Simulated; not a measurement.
Saddle point of CH2OS2, singlet (CH₂OS₂ ([OH][C]([S])[SH]) → CH₂OS₂ ([O][C]([SH])[SH]); bonds formed: H1–S5; bonds broken: H1–O2), PBE0-D4/def2-TZVP structure:

```tsv
atom	x (Å)	y (Å)	z (Å)
H1	1.1812	-0.3989	-1.1406
O2	0.1268	-0.9812	-0.5675
C3	0.1078	0.1547	-0.0135
S4	-1.0663	0.6328	1.1590
S5	1.3779	1.1304	-0.5738
H6	-1.7274	-0.5378	1.1363
```

Energies are electronic, without zero-point energy. Barriers and step energies count from the start structure reached by relaxing down the imaginary mode; all methods use the PBE0-D4 structures, on which another method's saddle can fall below an end. Program: an electronic-structure code. Basis: def2-TZVPP, with def2-QZVPP for the basis limit. Cores are frozen in the correlated methods. B3LYP uses VWN-RPA correlation. Extrapolation: Hartree–Fock as exp(−7.88 √X), correlation as X^−2.97.

```json
{"method": "SPW92", "barrier (eV)": "0.890", "step energy (eV)": "-0.107"}
{"method": "PBE-D4", "barrier (eV)": "0.976", "step energy (eV)": "-0.226"}
{"method": "BLYP-D4", "barrier (eV)": "1.080", "step energy (eV)": "-0.268"}
{"method": "r2SCAN-D4", "barrier (eV)": "1.103", "step energy (eV)": "-0.217"}
{"method": "B97M-V", "barrier (eV)": "1.222", "step energy (eV)": "-0.203"}
{"method": "PBE0-D4", "barrier (eV)": "?", "step energy (eV)": "-0.179"}
{"method": "B3LYP-D4", "barrier (eV)": "1.221", "step energy (eV)": "-0.220"}
{"method": "r2SCAN0-D4", "barrier (eV)": "1.237", "step energy (eV)": "-0.170"}
{"method": "BHLYP-D4", "barrier (eV)": "?", "step energy (eV)": "-0.182"}
{"method": "CAM-B3LYP-D4", "barrier (eV)": "1.258", "step energy (eV)": "-0.205"}
{"method": "wB97X-V", "barrier (eV)": "1.240", "step energy (eV)": "-0.229"}
{"method": "wB97M-V", "barrier (eV)": "1.241", "step energy (eV)": "-0.173"}
{"method": "B2PLYP", "barrier (eV)": "?", "step energy (eV)": "-0.202"}
{"method": "PBE-QIDH", "barrier (eV)": "1.229", "step energy (eV)": "-0.153"}
{"method": "RPA on PBE", "barrier (eV)": "1.178", "step energy (eV)": "-0.223"}
{"method": "HF", "barrier (eV)": "1.751", "step energy (eV)": "-0.225"}
{"method": "MP2", "barrier (eV)": "1.170", "step energy (eV)": "-0.155"}
{"method": "CCSD", "barrier (eV)": "1.349", "step energy (eV)": "-0.197"}
{"method": "CCSD(T)", "barrier (eV)": "1.238", "step energy (eV)": "-0.191"}
```

Fill in the withheld barriers. (To be estimated.)

By the calculation: B2PLYP 1.208; PBE0-D4 1.159; BHLYP-D4 1.434 eV. Each is the energy of the saddle less that of the start structure, by the same method.

For comparison, the barrier by CCSD(T) at an estimated basis limit (MP2 extrapolated from triple and quadruple zeta, plus CCSD(T) − MP2 in triple zeta) is 1.244 eV.

The T1 diagnostic stays at or below 0.020.

Labels in which every atom is bracketed show which atoms are joined, not bond orders.

For scale, one of the runs: CCSD(T)/def2-TZVPP, 174 basis functions, launched by `dft run in.yaml --threads 2 --pin off --events-out ev --progress --plain --max-ram 4352MiB`. The run took 23 s on 2 CPU threads of an Intel Xeon Platinum 8488C (shared host), with 1.5 GiB of host memory at its peak.
